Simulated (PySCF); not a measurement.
Isomers of C3H6O. Isolated molecules, 0 K electronic values unless said otherwise. One relaxed conformer stands for each flexible species; it need not be the lowest. Strings in code marks are SMILES.

Level of theory: M06-2X/def2-TZVP // B3LYP-D3(BJ)/def2-TZVP run with PySCF. Delta-SCF ions had no search for a lower state. Excitations are Tamm–Dancoff values on a coarser integration grid. The basis has no diffuse functions, so Rydberg states are missing or too high.

| species | vertical ionisation energy (Delta-SCF) (eV) | S1 excitation (TDA) (eV) | T1 excitation (TDA) (eV) | S1 oscillator strength |
|---|---|---|---|---|
| `CC(C)=O` | [?] | 4.32 | 3.84 | 0.000 |
| `C1OCC1` | 9.82 | [?] | 6.83 | 0.001 |
| `C/C=C/O` (C–C–O–H torsion 180°) | 8.79 | 6.13 | 4.59 | 0.000 |
| `O/C=C\C` (C–C–O–H torsion 0°) | [?] | 6.20 | 4.74 | 0.000 |
| `C=COC` (C–C–O–C torsion 0°) | 9.16 | [?] | 4.82 | 0.050 |
| `OC1CC1` (H–O–C–C torsion 37°) | 9.74 | 6.90 | 6.66 | [?] |
| `C[C@@H]1CO1` | [?] | 8.36 | 7.83 | [?] |

Q: Some entries are withheld; supply them.

A: 
- `CC(C)=O`, vertical ionisation energy (Delta-SCF) (eV): 9.79
- `C1OCC1`, S1 excitation (TDA) (eV): 7.28
- `O/C=C\C` (C–C–O–H torsion 0°), vertical ionisation energy (Delta-SCF) (eV): 8.95
- `C=COC` (C–C–O–C torsion 0°), S1 excitation (TDA) (eV): 7.50
- `OC1CC1` (H–O–C–C torsion 37°), S1 oscillator strength: 0.007
- `C[C@@H]1CO1`, vertical ionisation energy (Delta-SCF) (eV): 10.42
- `C[C@@H]1CO1`, S1 oscillator strength: 0.004
